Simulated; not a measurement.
# What a trial cell of SrMg relaxes into

Computed with DFT PBE, scalar-relativistic, plane waves, PAW. Cutoff 420 eV, Γ-centred k mesh, Gaussian smearing, no spin polarisation in the final step.

The start puts SrMg on the CuPt (L1_1) structure type (R-3m, No. 166), with Sr in place of Cu, Mg in place of Pt, at a guessed volume.

```
CELL_PARAMETERS angstrom
1.87134 1.08042 5.96057
-1.87134 1.08042 5.96057
0.00000 -2.16084 5.96057
ATOMIC_POSITIONS crystal
Sr 0.00000 0.00000 0.00000
Mg 0.50000 0.50000 0.50000
```

Cell and atoms relax at zero pressure; the relaxation can't lower the symmetry of the start.

Formation energies are uncorrected and refer to the elements' standard structures at the same level.

Question: Describe the relaxed structure.

Answer: It keeps R-3m (No. 166). The result has the CuPt (L1_1) structure. Conventional cell: a = 4.014 Å, c = 17.019 Å. Sr is coordinated by 6 Mg at 3.66 Å and 6 Sr at 4.01 Å; Mg has 6 Sr at 3.66 Å and 6 Mg at 4.01 Å.

```cif
data_structure
_symmetry_space_group_name_H-M 'R-3m:H'
_symmetry_Int_Tables_number 166
_cell_length_a 4.0138
_cell_length_b 4.0138
_cell_length_c 17.0194
_cell_angle_alpha 90.000
_cell_angle_beta 90.000
_cell_angle_gamma 120.000
_cell_volume 237.46
loop_
_atom_site_label
_atom_site_type_symbol
_atom_site_symmetry_multiplicity
_atom_site_Wyckoff_symbol
_atom_site_fract_x
_atom_site_fract_y
_atom_site_fract_z
_atom_site_occupancy
Sr1 Sr 3 a 0.00000 0.00000 0.00000 1
Mg1 Mg 3 b 0.66667 0.33333 0.83333 1
```

Question: What are its volume, energy, density and gap?

Answer: The volume per atom is 39.58 Å³ and the density is 2.35 g/cm³. The energy over the elements is 0.12 eV/atom and the gap on the 18×18×18 mesh is 0 eV (a metal).

The final run used a 18×18×18 mesh on its 2-atom cell and 0.10 eV smearing. The k mesh leaves about 4 meV/atom of noise in metals. Symmetry constrained the relaxation, so the result can be a saddle point. The steps took roughly 6 core-minutes in all.